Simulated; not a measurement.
in.yaml

```yaml
crystal:
  periodic: [false, false, false]
  atoms:
    - {symbol: B, position_ang: [0.000000, 0.000000, 0.000000]}
    - {symbol: C, position_ang: [0.000000, 0.000000, 1.669000]}
basis:
  gaussian: {orbitals: cc-pVDZ, fitting: {mean_field: def2-universal-jkfit}}
magnetization: {spin_polarized: false, initial_magnetization: 1}
correlation: {method: fic_mrcisd_q, electrons: outside_noble_gas}
```

```sh
$ dft run in.yaml --threads 1 --pin off --events-out ev --progress --plain --max-ram 2393MiB
```

(1) What does the program do with this input?

## Answers

(1) Refused. The input was made wrong on purpose (method needs an active space), so the run isn't a sound calculation of what was asked.
```
Error: this correlation method needs an active space: name one as the reference
```

Timing: the CCSD(T)/cc-pVDZ run behind this (2 atoms in its input) lasted 0.03 s of wall time on one thread of Arm Neoverse V2. The host was shared, and the program was a development build.
